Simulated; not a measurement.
Species: SiCl₃, charge 0, doublet. SiCl3 (SMILES Cl[Si](Cl)Cl, doublet).
B3LYP-D3(BJ)/def2-TZVP minimum from the program:
```xyz
4

Si     0.3143     0.3107     0.3116
Cl    -0.8706    -0.8817     1.4995
Cl     1.4921    -0.8763    -0.8886
Cl    -0.8803     1.5021    -0.8675
```
Charge 0, spin multiplicity 2.

Atomisation energy term by term, kcal/mol (programs: the program). Radicals and triplets start from unrestricted determinants; spin-orbit coupling is neglected. Correlated methods leave the cores frozen. Rows without X2C or -DK are non-relativistic. CBS(X,Y): correlation extrapolated as X^-3, Hartree-Fock from the larger set. A bracket is a step between two methods taken in the basis named. '+ core + X2C': CCSD(T) terms for core correlation (cc-pwCVTZ, 1s frozen past Ne) and scalar relativity (cc-pVTZ-DK).

```tsv
term	basis	kcal/mol
Hartree-Fock	cc-pV(Q+d)Z	202.30
CCSD correlation	CBS(cc-pV(T+d)Z,cc-pV(Q+d)Z)	65.87
(T)	CBS(cc-pV(T+d)Z,cc-pV(Q+d)Z)	9.07
CCSDT(Q) - CCSD(T)	cc-pV(D+d)Z	0.44
core correlation	cc-pwCVTZ	0.16
scalar relativity	X2C, cc-pVTZ-DK	-1.12
minus zero-point energy	B3LYP-D3(BJ)/def2-TZVP, harmonic	-3.06
sum: D0		273.6
```
